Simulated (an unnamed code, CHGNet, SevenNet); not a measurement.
## Ti (P6/mmm, No. 191; start mp-72; another form than the element's usual one): properties by level of theory

| level (code) | equilibrium lattice constant a (Å) | lattice parameter c (Å) |
|---|---|---|
| CHGNet 0.3.0 (CHGNet) | 4.618 | 2.822 |
| CHGNet-r²SCAN (CHGNet) | 4.526 | 2.893 |
| SevenNet-l3i5 (SevenNet) | 4.529 | 2.874 |
| LDA (unnamed code) | 4.453 | 2.770 |
| PBE (unnamed code) | 4.581 | 2.832 |

Caveats: the relaxation could not lower the start's symmetry, so the cell can be a saddle point above a distorted one (CHGNet 0.3.0, CHGNet-r²SCAN, SevenNet-l3i5, LDA, PBE). The unnamed code's density-functional and Hartree–Fock values are scalar-relativistic unless marked +SOC, with PAW data made under PBE.

Computed values are for the static lattice.

A start named mp-… is a Materials Project structure, which can be a computed phase never made.

The unnamed code is a first-principles code.
